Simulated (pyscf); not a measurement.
Optimised with ωB97X-D3(BJ)/def2-SVP in PySCF. MP2 and CC: frozen core, UHF for open shells. ΔMP2 is the change of the MP2 total energy from the triple- to the quadruple-zeta basis.

Task: H₂N–SiH(Cl)–Cl → HN=SiH–Cl + HCl
Surface: singlet. Broken: H–N, Cl–Si. Formed: Cl–H. Give ΔE‡ and ΔE from CCSD(T)/def2-TZVPP + ΔMP2(QZVPP), relative to the reactant's lowest minimum found.

Result: ΔE‡ = 78.4 kcal/mol, ΔE = +76.7 kcal/mol. Zero-point energy shifts the barrier by -4.4 kcal/mol. It is an elimination, with an imaginary mode of 433i cm⁻¹. On the product side the descent ends in a complex, 7.4 kcal/mol under the separated species and 5.1 kcal/mol under the saddle at ωB97X-D3(BJ)/def2-TZVP. At ωB97X-D3(BJ)/def2-TZVP the barrier from the zero used here is 80.4 kcal/mol. The same reactants have a lower exit, to H₂N–Si:–Cl [singlet] + HCl (barrier +69.1 kcal/mol at ωB97M-D3(BJ)/def2-TZVP, against +77.7 kcal/mol here). HN=SiH–Cl lies 26.4 kcal/mol over its isomer H₂N–Si:–Cl [singlet] (electronic energy, ωB97M-D3(BJ)/def2-TZVP). One saddle was located; it need not be the lowest between these sides. The CCSD(T) − MP2 part came from the unnamed code, without density fitting, on the same reference.
